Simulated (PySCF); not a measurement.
**Ways to converge the SCF of B2 (triplet)**

The same problem is solved with other solver options, one edit a run.

Program: PySCF 2.14.0. Level of theory: each script names its method and basis. These are calculated values, not measurements.

2 further runs of the same task are left out: 2 that didn't finish.

### 1 The starting structure

B2 (triplet): 2 atoms, charge 0, spin multiplicity 3.

Bond lengths: B1–B2 1.630 Å.

### 2 The run that the others are compared with

Input file input.py:

```python
from pyscf import gto, scf, cc

mol = gto.M(
    atom='B 0 0 0; B 0 0 1.63',
    basis='6-31g',
    charge=0,
    spin=2,
    verbose=4,
)
mf = scf.UHF(mol)
mf = mf.density_fit(auxbasis='def2-universal-jkfit')
mf.kernel()
mycc = cc.CCSD(mf, frozen=2)
mycc.kernel()
e = mycc.ipccsd(nroots=3)[0]
print('roots (eV) =', (e*27.211386).round(3))
mf.dip_moment()
print('orbital energies (hartree):', [e[max(0, n-3):n+3].round(4) for e, n in zip(mf.mo_energy, mol.nelec)])
```

Started as:

```console
$ python input.py
```

The log of this run is left out.

Base result: E(SCF) = -49.061905 Eh, 9 cycles, E(CCSD) − E(SCF) = -0.14436 Eh, ⟨S²⟩ = 2.010, μ = 0.00 D, ionisation roots 9.123, 9.123, 9.999 eV.

The bond length is a typed value, not an optimised one. The triplet is typed in the script; nothing here shows that it is the ground state.

### 3 Damping 0.5

Run 1 changes damping: none → 0.5.

input.py, as its differences from that of step 2:

```diff
@@ -11,2 +11,4 @@
 mf = mf.density_fit(auxbasis='def2-universal-jkfit')
+mf.damp = 0.5
+mf.diis_start_cycle = 8
 mf.kernel()
```

Started as:

```console
$ python input.py
```

What it wrote:

```text
PySCF version 2.14.0

[INPUT] verbose = 4
[INPUT] num. atoms = 2
[INPUT] num. electrons = 10
[INPUT] charge = 0
[INPUT] spin (= nelec alpha-beta = 2S) = 2
[INPUT] symmetry False subgroup None
[INPUT] Mole.unit = angstrom
[INPUT] Symbol           X                Y                Z      unit          X                Y                Z       unit  Magmom
[INPUT]  1 B      0.000000000000   0.000000000000   0.000000000000 AA    0.000000000000   0.000000000000   0.000000000000 Bohr   0.0
[INPUT]  2 B      0.000000000000   0.000000000000   1.630000000000 AA    0.000000000000   0.000000000000   3.080253583041 Bohr   0.0

nuclear repulsion = 8.11621489141104
number of shells = 10
number of NR pGTOs = 44
number of NR cGTOs = 18
basis = 6-31g
ecp = {}

******** <class 'pyscf.df.df_jk.DFUHF'> ********
method = DFUHF
initial guess = minao
damping factor = 0.5
level_shift factor = 0
DIIS = <class 'pyscf.scf.diis.CDIIS'>
diis_start_cycle = 8
diis_space = 8
diis_damp = 0
SCF conv_tol = 1e-09
SCF conv_tol_grad = None
SCF max_cycles = 50
direct_scf = False
number electrons alpha = 6  beta = 4
Set gradient conv threshold to 3.16228e-05
******** <class 'pyscf.df.df.DF'> ********
auxbasis = def2-universal-jkfit
init E= -49.1010336298851
[... the frontier-level lines of each cycle are left out ...]

cycle= 1 E= -49.0451181314455  delta_E= 0.0559  |g|= 0.111  |ddm|= 0.89
cycle= 2 E= -49.0561114053967  delta_E= -0.011  |g|= 0.0607  |ddm|= 0.14
cycle= 3 E= -49.0594752771364  delta_E= -0.00336  |g|= 0.0368  |ddm|= 0.0843
cycle= 4 E= -49.0607492859209  delta_E= -0.00127  |g|= 0.0241  |ddm|= 0.0567
cycle= 5 E= -49.0613084881762  delta_E= -0.000559  |g|= 0.0166  |ddm|= 0.0401
cycle= 6 E= -49.0615796547633  delta_E= -0.000271  |g|= 0.0118  |ddm|= 0.0289
cycle= 7 E= -49.0617201693999  delta_E= -0.000141  |g|= 0.00859  |ddm|= 0.0211
cycle= 8 E= -49.0618504812041  delta_E= -0.00013  |g|= 0.00426  |ddm|= 0.0308
cycle= 9 E= -49.0618855515225  delta_E= -3.51e-05  |g|= 0.00237  |ddm|= 0.0146
cycle= 10 E= -49.0619033623488  delta_E= -1.78e-05  |g|= 0.000713  |ddm|= 0.0142
cycle= 11 E= -49.0619054070454  delta_E= -2.04e-06  |g|= 0.00014  |ddm|= 0.00286
cycle= 12 E= -49.0619054624089  delta_E= -5.54e-08  |g|= 1.43e-05  |ddm|= 0.000969
cycle= 13 E= -49.061905462836  delta_E= -4.27e-10  |g|= 3.12e-06  |ddm|= 8.33e-05
Extra cycle  E= -49.0619054628534  delta_E= -1.75e-11  |g|= 1.41e-06  |ddm|= 1.88e-05
converged SCF energy = -49.0619054628534  <S^2> = 2.0102571  2S+1 = 3.0068303

******** <class 'pyscf.cc.dfuccsd.UCCSD'> ********
CC2 = 0
CCSD nocc = (np.int64(4), np.int64(2)), nmo = (16, 16)
frozen orbitals 2
max_cycle = 50
direct = 0
conv_tol = 1e-07
conv_tol_normt = 1e-06
diis_space = 6
diis_start_cycle = 0
diis_start_energy_diff = 1e+09
Init t2, MP2 energy = -0.112168736062948
Init E_corr(UCCSD) = -0.112168736065518
cycle = 1  E_corr(UCCSD) = -0.125296491655234  dE = -0.0131277556  norm(t1,t2) = 0.112604
cycle = 2  E_corr(UCCSD) = -0.135292909281322  dE = -0.00999641763  norm(t1,t2) = 0.0565957
cycle = 3  E_corr(UCCSD) = -0.141573574513326  dE = -0.00628066523  norm(t1,t2) = 0.0352855
cycle = 4  E_corr(UCCSD) = -0.144285962206271  dE = -0.00271238769  norm(t1,t2) = 0.014752
cycle = 5  E_corr(UCCSD) = -0.144114860039894  dE = 0.000171102166  norm(t1,t2) = 0.00673321
cycle = 6  E_corr(UCCSD) = -0.144429947468992  dE = -0.000315087429  norm(t1,t2) = 0.00222064
cycle = 7  E_corr(UCCSD) = -0.144242791361762  dE = 0.000187156107  norm(t1,t2) = 0.000958863
cycle = 8  E_corr(UCCSD) = -0.144361226953712  dE = -0.000118435592  norm(t1,t2) = 0.000470211
cycle = 9  E_corr(UCCSD) = -0.144362657566731  dE = -1.43061302e-06  norm(t1,t2) = 0.000122105
cycle = 10  E_corr(UCCSD) = -0.144356344199433  dE = 6.3133673e-06  norm(t1,t2) = 6.26697e-05
cycle = 11  E_corr(UCCSD) = -0.144358025826987  dE = -1.68162755e-06  norm(t1,t2) = 2.01801e-05
cycle = 12  E_corr(UCCSD) = -0.144357552934169  dE = 4.72892817e-07  norm(t1,t2) = 9.10451e-06
cycle = 13  E_corr(UCCSD) = -0.144357731740794  dE = -1.78806625e-07  norm(t1,t2) = 2.97806e-06
cycle = 14  E_corr(UCCSD) = -0.144357695043959  dE = 3.66968349e-08  norm(t1,t2) = 1.07844e-06
cycle = 15  E_corr(UCCSD) = -0.144357734685293  dE = -3.96413339e-08  norm(t1,t2) = 4.12997e-07
UCCSD converged
E(UCCSD) = -49.20626319753874  E_corr = -0.1443577346852929

******** <class 'pyscf.cc.eom_uccsd.EOMIP'> ********
max_space = 20
max_cycle = 50
conv_tol = 1e-07
partition = None
EOM-CCSD root 0 E = 0.3352673474284957  qpwt = 0.948831  conv = True
EOM-CCSD root 1 E = 0.3352673474284966  qpwt = 0.948831  conv = True
EOM-CCSD root 2 E = 0.3674467125707218  qpwt = 0.951425  conv = True
roots (eV) = [9.123 9.123 9.999]
Dipole moment(X, Y, Z, Debye):  0.00000,  0.00000, -0.00000
orbital energies (hartree): [array([-0.3963, -0.3414, -0.3414, -0.025 ,  0.1013,  0.1013]), array([-7.6881, -0.6382, -0.3214, -0.0086,  0.0447,  0.0447])]
```

Run time: 2.5 s. Hardware: 1 thread, shared host.

Result: E(SCF) = -49.061905 Eh (no change), 13 cycles, E(CCSD) − E(SCF) = -0.14436 Eh, ⟨S²⟩ = 2.010, μ = 0.00 D, ionisation roots 9.123, 9.123, 9.999 eV.

The script also starts DIIS later, which adds to the count of cycles.

### 4 Level shift 0.1 hartree

Run 2 changes level shift: none → 0.1 hartree.

input.py, as its differences from that of step 2:

```diff
@@ -11,2 +11,3 @@
 mf = mf.density_fit(auxbasis='def2-universal-jkfit')
+mf.level_shift = 0.1
 mf.kernel()
```

Started as:

```console
$ python input.py
```

What it wrote:

```text
[... 23 set-up lines left out, the same as in an earlier log ...]
damping factor = 0
level_shift factor = 0.1
[... 1 set-up line left out, the same as in an earlier log ...]
diis_start_cycle = 1
[... 10 set-up lines left out, the same as in an earlier log ...]
init E= -49.1010336298851
[... the frontier-level lines of each cycle are left out ...]

cycle= 1 E= -49.0420128948305  delta_E= 0.059  |g|= 0.119  |ddm|= 0.882
cycle= 2 E= -49.0594476102765  delta_E= -0.0174  |g|= 0.0353  |ddm|= 0.238
cycle= 3 E= -49.0613976424035  delta_E= -0.00195  |g|= 0.0142  |ddm|= 0.116
cycle= 4 E= -49.0618428586433  delta_E= -0.000445  |g|= 0.00419  |ddm|= 0.0731
cycle= 5 E= -49.0618942081307  delta_E= -5.13e-05  |g|= 0.0016  |ddm|= 0.0253
cycle= 6 E= -49.0619039829058  delta_E= -9.77e-06  |g|= 0.000587  |ddm|= 0.0067
cycle= 7 E= -49.0619054119144  delta_E= -1.43e-06  |g|= 0.000116  |ddm|= 0.00215
cycle= 8 E= -49.0619054596631  delta_E= -4.77e-08  |g|= 3.26e-05  |ddm|= 0.000538
cycle= 9 E= -49.0619054627866  delta_E= -3.12e-09  |g|= 5.13e-06  |ddm|= 0.000211
cycle= 10 E= -49.061905462856  delta_E= -6.94e-11  |g|= 9.73e-07  |ddm|= 4e-05
Extra cycle  E= -49.0619054628579  delta_E= -1.89e-12  |g|= 4.45e-07  |ddm|= 5.67e-06
converged SCF energy = -49.0619054628579  <S^2> = 2.0102569  2S+1 = 3.0068301

******** <class 'pyscf.cc.dfuccsd.UCCSD'> ********
CC2 = 0
CCSD nocc = (np.int64(4), np.int64(2)), nmo = (16, 16)
frozen orbitals 2
max_cycle = 50
direct = 0
conv_tol = 1e-07
conv_tol_normt = 1e-06
diis_space = 6
diis_start_cycle = 0
diis_start_energy_diff = 1e+09
Init t2, MP2 energy = -0.112168902510309
Init E_corr(UCCSD) = -0.112168902510577
cycle = 1  E_corr(UCCSD) = -0.125296524627851  dE = -0.0131276221  norm(t1,t2) = 0.112604
cycle = 2  E_corr(UCCSD) = -0.135292939205326  dE = -0.00999641458  norm(t1,t2) = 0.0565956
cycle = 3  E_corr(UCCSD) = -0.141573545077011  dE = -0.00628060587  norm(t1,t2) = 0.0352854
cycle = 4  E_corr(UCCSD) = -0.144285951198022  dE = -0.00271240612  norm(t1,t2) = 0.0147521
cycle = 5  E_corr(UCCSD) = -0.144114846855684  dE = 0.000171104342  norm(t1,t2) = 0.00673321
cycle = 6  E_corr(UCCSD) = -0.144429934480708  dE = -0.000315087625  norm(t1,t2) = 0.00222064
cycle = 7  E_corr(UCCSD) = -0.144242777905373  dE = 0.000187156575  norm(t1,t2) = 0.000958863
cycle = 8  E_corr(UCCSD) = -0.144361213672195  dE = -0.000118435767  norm(t1,t2) = 0.000470212
cycle = 9  E_corr(UCCSD) = -0.144362644293997  dE = -1.4306218e-06  norm(t1,t2) = 0.000122104
cycle = 10  E_corr(UCCSD) = -0.144356330945229  dE = 6.31334877e-06  norm(t1,t2) = 6.26695e-05
cycle = 11  E_corr(UCCSD) = -0.144358012571967  dE = -1.68162674e-06  norm(t1,t2) = 2.018e-05
cycle = 12  E_corr(UCCSD) = -0.144357539678556  dE = 4.72893411e-07  norm(t1,t2) = 9.10449e-06
cycle = 13  E_corr(UCCSD) = -0.144357718485792  dE = -1.78807235e-07  norm(t1,t2) = 2.97805e-06
cycle = 14  E_corr(UCCSD) = -0.14435768178987  dE = 3.66959218e-08  norm(t1,t2) = 1.07843e-06
cycle = 15  E_corr(UCCSD) = -0.144357721431015  dE = -3.96411456e-08  norm(t1,t2) = 4.12992e-07
UCCSD converged
E(UCCSD) = -49.20626318428892  E_corr = -0.1443577214310153

******** <class 'pyscf.cc.eom_uccsd.EOMIP'> ********
max_space = 20
max_cycle = 50
conv_tol = 1e-07
partition = None
EOM-CCSD root 0 E = 0.3352673393250618  qpwt = 0.948831  conv = True
EOM-CCSD root 1 E = 0.335267339325063  qpwt = 0.948831  conv = True
EOM-CCSD root 2 E = 0.36744674582679  qpwt = 0.951425  conv = True
roots (eV) = [9.123 9.123 9.999]
Dipole moment(X, Y, Z, Debye):  0.00000,  0.00000,  0.00000
orbital energies (hartree): [array([-0.3963, -0.3414, -0.3414, -0.025 ,  0.1013,  0.1013]), array([-7.6881, -0.6382, -0.3214, -0.0086,  0.0447,  0.0447])]
```

Run time: 2.4 s. Hardware: 1 thread, shared host.

Result: E(SCF) = -49.061905 Eh (no change), 10 cycles, E(CCSD) − E(SCF) = -0.14436 Eh, ⟨S²⟩ = 2.010, μ = 0.00 D, ionisation roots 9.123, 9.123, 9.999 eV.

### 5 Convergence threshold 1e-13 hartree

Run 3 changes convergence threshold: default → 1e-13 hartree.

input.py, as its differences from that of step 2:

```diff
@@ -11,2 +11,3 @@
 mf = mf.density_fit(auxbasis='def2-universal-jkfit')
+mf.conv_tol = 1e-13
 mf.kernel()
```

Started as:

```console
$ python input.py
```

What it wrote:

```text
[... 29 set-up lines left out, the same as in an earlier log ...]
SCF conv_tol = 1e-13
[... 4 set-up lines left out, the same as in an earlier log ...]
Set gradient conv threshold to 3.16228e-07
[... 2 set-up lines left out, the same as in an earlier log ...]
init E= -49.1010336298851
[... the frontier-level lines of each cycle are left out ...]

cycle= 1 E= -49.0451181314455  delta_E= 0.0559  |g|= 0.111  |ddm|= 0.89
cycle= 2 E= -49.0604603345249  delta_E= -0.0153  |g|= 0.0279  |ddm|= 0.262
cycle= 3 E= -49.0616220428533  delta_E= -0.00116  |g|= 0.0106  |ddm|= 0.107
cycle= 4 E= -49.0618773833143  delta_E= -0.000255  |g|= 0.00272  |ddm|= 0.0654
cycle= 5 E= -49.0619001547697  delta_E= -2.28e-05  |g|= 0.00113  |ddm|= 0.0144
cycle= 6 E= -49.0619049690995  delta_E= -4.81e-06  |g|= 0.000372  |ddm|= 0.00351
cycle= 7 E= -49.0619054608142  delta_E= -4.92e-07  |g|= 2.87e-05  |ddm|= 0.00197
cycle= 8 E= -49.0619054627367  delta_E= -1.92e-09  |g|= 6.97e-06  |ddm|= 0.000279
cycle= 9 E= -49.0619054628571  delta_E= -1.2e-10  |g|= 8.6e-07  |ddm|= 7.09e-05
cycle= 10 E= -49.0619054628584  delta_E= -1.29e-12  |g|= 9.9e-08  |ddm|= 6.58e-06
cycle= 11 E= -49.0619054628584  delta_E= -1.42e-14  |g|= 2.44e-08  |ddm|= 3.99e-07
Extra cycle  E= -49.0619054628584  delta_E= -1.42e-14  |g|= 9.45e-09  |ddm|= 1.58e-07
converged SCF energy = -49.0619054628584  <S^2> = 2.0102568  2S+1 = 3.0068301

******** <class 'pyscf.cc.dfuccsd.UCCSD'> ********
CC2 = 0
CCSD nocc = (np.int64(4), np.int64(2)), nmo = (16, 16)
frozen orbitals 2
max_cycle = 50
direct = 0
conv_tol = 1e-07
conv_tol_normt = 1e-06
diis_space = 6
diis_start_cycle = 0
diis_start_energy_diff = 1e+09
Init t2, MP2 energy = -0.112168970096978
Init E_corr(UCCSD) = -0.112168970096978
cycle = 1  E_corr(UCCSD) = -0.125296540650572  dE = -0.0131275706  norm(t1,t2) = 0.112604
cycle = 2  E_corr(UCCSD) = -0.135292951450482  dE = -0.0099964108  norm(t1,t2) = 0.0565955
cycle = 3  E_corr(UCCSD) = -0.141573535116685  dE = -0.00628058367  norm(t1,t2) = 0.0352854
cycle = 4  E_corr(UCCSD) = -0.14428594823414  dE = -0.00271241312  norm(t1,t2) = 0.0147521
cycle = 5  E_corr(UCCSD) = -0.144114843097755  dE = 0.000171105136  norm(t1,t2) = 0.00673322
cycle = 6  E_corr(UCCSD) = -0.144429930933767  dE = -0.000315087836  norm(t1,t2) = 0.00222064
cycle = 7  E_corr(UCCSD) = -0.144242774113738  dE = 0.00018715682  norm(t1,t2) = 0.000958864
cycle = 8  E_corr(UCCSD) = -0.144361210045429  dE = -0.000118435932  norm(t1,t2) = 0.000470212
cycle = 9  E_corr(UCCSD) = -0.144362640675892  dE = -1.43063046e-06  norm(t1,t2) = 0.000122104
cycle = 10  E_corr(UCCSD) = -0.144356327336531  dE = 6.31333936e-06  norm(t1,t2) = 6.26693e-05
cycle = 11  E_corr(UCCSD) = -0.144358008960742  dE = -1.68162421e-06  norm(t1,t2) = 2.018e-05
cycle = 12  E_corr(UCCSD) = -0.144357536067545  dE = 4.72893197e-07  norm(t1,t2) = 9.10448e-06
cycle = 13  E_corr(UCCSD) = -0.144357714875741  dE = -1.78808196e-07  norm(t1,t2) = 2.97804e-06
cycle = 14  E_corr(UCCSD) = -0.144357678180212  dE = 3.66955288e-08  norm(t1,t2) = 1.07843e-06
cycle = 15  E_corr(UCCSD) = -0.144357717821232  dE = -3.96410201e-08  norm(t1,t2) = 4.1299e-07
UCCSD converged
E(UCCSD) = -49.20626318067968  E_corr = -0.1443577178212322

******** <class 'pyscf.cc.eom_uccsd.EOMIP'> ********
max_space = 20
max_cycle = 50
conv_tol = 1e-07
partition = None
EOM-CCSD root 0 E = 0.3352673344983128  qpwt = 0.948831  conv = True
EOM-CCSD root 1 E = 0.3352673344983133  qpwt = 0.948831  conv = True
EOM-CCSD root 2 E = 0.3674467600522163  qpwt = 0.951425  conv = True
roots (eV) = [9.123 9.123 9.999]
Dipole moment(X, Y, Z, Debye):  0.00000,  0.00000, -0.00000
orbital energies (hartree): [array([-0.3963, -0.3414, -0.3414, -0.025 ,  0.1013,  0.1013]), array([-7.6881, -0.6382, -0.3214, -0.0086,  0.0447,  0.0447])]
```

Wall time 2.4 s (1 thread, shared host).

Outcome: E(SCF) = -49.061905 Eh (no change), 11 cycles, E(CCSD) − E(SCF) = -0.14436 Eh, ⟨S²⟩ = 2.010, μ = 0.00 D, ionisation roots 9.123, 9.123, 9.999 eV.

### 6 Initial guess 1e

Run 4 changes initial guess: minao → 1e.

input.py, as its differences from that of step 2:

```diff
@@ -11,2 +11,3 @@
 mf = mf.density_fit(auxbasis='def2-universal-jkfit')
+mf.init_guess = '1e'
 mf.kernel()
```

Started as:

```console
$ python input.py
```

What it wrote:

```text
[... 22 set-up lines left out, the same as in an earlier log ...]
initial guess = 1e
[... 12 set-up lines left out, the same as in an earlier log ...]
Initial guess from hcore.
[... the frontier-level lines of each cycle are left out ...]
[... 1 set-up line left out, the same as in an earlier log ...]
[... 3 set-up lines left out, the same as in an earlier log ...]
init E= -46.350164981955
cycle= 1 E= -48.8318998761592  delta_E= -2.48  |g|= 0.47  |ddm|= 5.57
cycle= 2 E= -49.0538071598698  delta_E= -0.222  |g|= 0.0735  |ddm|= 1.71
cycle= 3 E= -49.0607013480949  delta_E= -0.00689  |g|= 0.025  |ddm|= 0.306
cycle= 4 E= -49.0618011477232  delta_E= -0.0011  |g|= 0.00589  |ddm|= 0.14
cycle= 5 E= -49.0618863553832  delta_E= -8.52e-05  |g|= 0.00218  |ddm|= 0.0212
cycle= 6 E= -49.061902693601  delta_E= -1.63e-05  |g|= 0.000836  |ddm|= 0.00968
cycle= 7 E= -49.0619053992962  delta_E= -2.71e-06  |g|= 0.000146  |ddm|= 0.00357
cycle= 8 E= -49.061905460971  delta_E= -6.17e-08  |g|= 2.9e-05  |ddm|= 0.000833
cycle= 9 E= -49.0619054628327  delta_E= -1.86e-09  |g|= 3.78e-06  |ddm|= 0.000307
cycle= 10 E= -49.0619054628582  delta_E= -2.55e-11  |g|= 4.3e-07  |ddm|= 4.65e-05
Extra cycle  E= -49.0619054628584  delta_E= -2.42e-13  |g|= 1.49e-07  |ddm|= 9.19e-07
converged SCF energy = -49.0619054628584  <S^2> = 2.0102568  2S+1 = 3.0068301

******** <class 'pyscf.cc.dfuccsd.UCCSD'> ********
CC2 = 0
CCSD nocc = (np.int64(4), np.int64(2)), nmo = (16, 16)
frozen orbitals 2
max_cycle = 50
direct = 0
conv_tol = 1e-07
conv_tol_normt = 1e-06
diis_space = 6
diis_start_cycle = 0
diis_start_energy_diff = 1e+09
Init t2, MP2 energy = -0.112168986427262
Init E_corr(UCCSD) = -0.112168986427287
cycle = 1  E_corr(UCCSD) = -0.125296545086795  dE = -0.0131275587  norm(t1,t2) = 0.112604
cycle = 2  E_corr(UCCSD) = -0.135292956009502  dE = -0.00999641092  norm(t1,t2) = 0.0565955
cycle = 3  E_corr(UCCSD) = -0.141573533099354  dE = -0.00628057709  norm(t1,t2) = 0.0352854
cycle = 4  E_corr(UCCSD) = -0.144285947376232  dE = -0.00271241428  norm(t1,t2) = 0.0147521
cycle = 5  E_corr(UCCSD) = -0.1441148418598  dE = 0.000171105516  norm(t1,t2) = 0.00673322
cycle = 6  E_corr(UCCSD) = -0.144429929614492  dE = -0.000315087755  norm(t1,t2) = 0.00222064
cycle = 7  E_corr(UCCSD) = -0.144242772812257  dE = 0.000187156802  norm(t1,t2) = 0.000958863
cycle = 8  E_corr(UCCSD) = -0.144361208708945  dE = -0.000118435897  norm(t1,t2) = 0.000470212
cycle = 9  E_corr(UCCSD) = -0.144362639342163  dE = -1.43063322e-06  norm(t1,t2) = 0.000122104
cycle = 10  E_corr(UCCSD) = -0.144356326003232  dE = 6.31333893e-06  norm(t1,t2) = 6.26693e-05
cycle = 11  E_corr(UCCSD) = -0.144358007627374  dE = -1.68162414e-06  norm(t1,t2) = 2.018e-05
cycle = 12  E_corr(UCCSD) = -0.1443575347341  dE = 4.72893275e-07  norm(t1,t2) = 9.10448e-06
cycle = 13  E_corr(UCCSD) = -0.144357713542325  dE = -1.78808226e-07  norm(t1,t2) = 2.97804e-06
cycle = 14  E_corr(UCCSD) = -0.144357676846867  dE = 3.66954582e-08  norm(t1,t2) = 1.07843e-06
cycle = 15  E_corr(UCCSD) = -0.144357716487888  dE = -3.96410205e-08  norm(t1,t2) = 4.12989e-07
UCCSD converged
E(UCCSD) = -49.20626317934629  E_corr = -0.1443577164878877

******** <class 'pyscf.cc.eom_uccsd.EOMIP'> ********
max_space = 20
max_cycle = 50
conv_tol = 1e-07
partition = None
EOM-CCSD root 0 E = 0.3352673333051319  qpwt = 0.948831  conv = True
EOM-CCSD root 1 E = 0.335267333305133  qpwt = 0.948831  conv = True
EOM-CCSD root 2 E = 0.3674467659053386  qpwt = 0.951425  conv = True
roots (eV) = [9.123 9.123 9.999]
Dipole moment(X, Y, Z, Debye): -0.00000, -0.00000, -0.00000
orbital energies (hartree): [array([-0.3963, -0.3414, -0.3414, -0.025 ,  0.1013,  0.1013]), array([-7.6881, -0.6382, -0.3214, -0.0086,  0.0447,  0.0447])]
```

Run time: 2.3 s. Hardware: 1 thread, shared host.

Outcome: E(SCF) = -49.061905 Eh (no change), 10 cycles, E(CCSD) − E(SCF) = -0.14436 Eh, ⟨S²⟩ = 2.010, μ = 0.00 D, ionisation roots 9.123, 9.123, 9.999 eV.

### 7 All runs together

| run | E(SCF) (hartree) | from base (eV) | cycles | gap, α spin (eV) | after the SCF |
| --- | --- | --- | --- | --- | --- |
| base | -49.061905 | 0 | 9 | 8.61 | CCSD correlation -3.928 eV, core frozen, first root 9.12 eV |
| damping 0.5 | -49.061905 | 0.0000 | 13 | 8.61 | CCSD correlation -3.928 eV, core frozen, first root 9.12 eV |
| level shift 0.1 hartree | -49.061905 | 0.0000 | 10 | 8.61 | CCSD correlation -3.928 eV, core frozen, first root 9.12 eV |
| convergence threshold 1e-13 hartree | -49.061905 | 0.0000 | 11 | 8.61 | CCSD correlation -3.928 eV, core frozen, first root 9.12 eV |
| initial guess 1e | -49.061905 | 0.0000 | 10 | 8.61 | CCSD correlation -3.928 eV, core frozen, first root 9.12 eV |

Wall time on 1 thread, shared host, start-up included: base 2.5 s; damping 0.5 2.5 s; level shift 0.1 hartree 2.4 s; convergence threshold 1e-13 hartree 2.4 s; initial guess 1e 2.3 s.

Distance from each run's final energy (log10 hartree) by cycle:

| run | cycle 1 | cycle 2 | cycle 3 | cycle 5 | cycle 8 | cycle 12 |
| --- | --- | --- | --- | --- | --- | --- |
| base | -1.8 | -2.8 | -3.5 | -5.3 | -9.9 | done |
| damping 0.5 | -1.8 | -2.2 | -2.6 | -3.2 | -4.3 | -9.4 |
| level shift 0.1 hartree | -1.7 | -2.6 | -3.3 | -4.9 | -8.5 | done |
| convergence threshold 1e-13 hartree | -1.8 | -2.8 | -3.5 | -5.3 | -9.9 | done |
| initial guess 1e | -0.6 | -2.1 | -2.9 | -4.7 | -8.7 | done |

In words: With damping 0.5 or level shift 0.1 hartree or convergence threshold 1e-13 hartree or initial guess 1e the SCF ends at the base energy. The base needs 9 cycles and the run with damping 0.5 needs 13.
